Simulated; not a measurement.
`CC1(C)C=C1` + H₂ → `CC1C=C1` + CH₄ at 298.15 K and 1 bar (hydrogenolysis of a C–C bond).

Gas-phase electronic energies from the program, PBE0-D4/def2-TZVP geometries. CBS: MP2 limit from def2 TZ/QZ plus the TZ coupled-cluster correction, frozen cores. This one scheme is used for every species.

| species | CCSD(T)/CBS energy (Eh) | H − E (kJ/mol) | S (J/(mol·K)) |
| --- | --- | --- | --- |
| `CC1(C)C=C1` | -194.98772 | 311.9 | 304.2 |
| H₂ | -1.17544 | 35.1 | 130.4 |
| `CC1C=C1` | -155.72298 | 235.8 | 280.9 |
| CH₄ | -40.46206 | 127.4 | 186.2 |

H − E and S are ideal-gas, rigid-rotor, harmonic terms from PBE0-D4/def2-TZVP. For small species the MP2-based limit differs from directly extrapolated CCSD(T) by up to some mEh (0.8 for H₂); such offsets cancel only in part. 1 Eh = 2625.50 kJ/mol, R = 8.31446 J/(mol·K).

Question: By hand: ΔE, ΔH, ΔS and ΔG.

Answer: ΔE = (-155.72298) + (-40.46206) − (-194.98772) − (-1.17544) = -0.02188 Eh = -57.4 kJ/mol. Δ(H − E) = 235.8 + 127.4 − 311.9 − 35.1 = 16.2, so ΔH = -41.2 kJ/mol. ΔS = 280.9 + 186.2 − 304.2 − 130.4 = 32.5 J/(mol·K). ΔG = -41.2 − 298.15 × (32.5)/1000 = -50.9 kJ/mol.

Question: By hand: the equilibrium constant, and the temperature at which ΔG would vanish if ΔH and ΔS stayed fixed.

Answer: log₁₀ K = −ΔG/(RT ln 10) = 8.9. ΔH and −TΔS have one sign here, so there is no such temperature.

ΔH outweighs TΔS. A doubt of 5 kJ/mol in ΔE shifts log₁₀ K by 0.9 here. These are equilibria of isolated gas molecules and say nothing of rates. Largest T1 diagnostic: 0.009 (customary marks: 0.02 for closed shells, 0.045 for open ones).

Wall times of runs on species here (2 to 13 atoms): PBE0-D4/def2-TZVP relaxation (4 runs), 0.15 to 15 s each; PBE0-D4/def2-TZVP vibrational analysis (4 runs), 0.15 s to 1.7 min each. They ran on 2 to 4 threads of Arm Neoverse V2 or Intel Xeon Platinum 8581C (where recorded). Some hosts were shared, so the times are rough. The program was a development build.
